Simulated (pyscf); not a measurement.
`[F][Mo]([F])([F])([F])([F])[SH]` → `[F][Mo]([F])([F])([F])=[S]` + `[FH]`, an elimination (singlet surface; H–S, F–Mo broken, F–H formed). Optimised with ωB97X-D3(BJ)/def2-SVP in PySCF. The rows are single points on these geometries: electronic energies in kcal/mol from the reactant's lowest minimum found.

Small-basis levels: PySCF, no dispersion term, spherical d functions. GFN2-xTB: tblite. Cost: rough CPU time at the saddle relative to B3LYP/6-31G*+LANL2DZ, from one job on a shared machine.

```tsv
level	barrier	reaction energy	cost
MP2/6-31G*+LANL2DZ	17.0	-21.5	0.2
B3LYP/LANL2DZ	17.6	-16.7	0.8
M06-2X/6-31G*+LANL2DZ	15.7	-14.9	2
B3LYP/6-311+G**+LANL2DZ	13.6	-24.4	1
PBE/def2-SVP	14.4	+2.4	2
B3LYP/def2-SVP	17.4	-4.6	1.0
GFN2-xTB	36.0	+28.6	–
ωB97M-D3(BJ)/def2-TZVP	18.3	-13.3	–
```

Against the last row the barrier runs from -4.7 (B3LYP/6-311+G**+LANL2DZ) to +17.7 kcal/mol (GFN2-xTB). ωB97M-D3(BJ)/def2-TZVP has limits of its own. On the product side the descent ends in a complex (not fully relaxed), 4.1 kcal/mol under the separated species and 34.1 kcal/mol under the saddle at ωB97X-D3(BJ)/def2-TZVP. One saddle was located; it need not be the lowest between these sides. Mo carries the def2 core potential in the def2 rows and that of LANL2DZ in the LANL2DZ rows, without spin-orbit coupling.
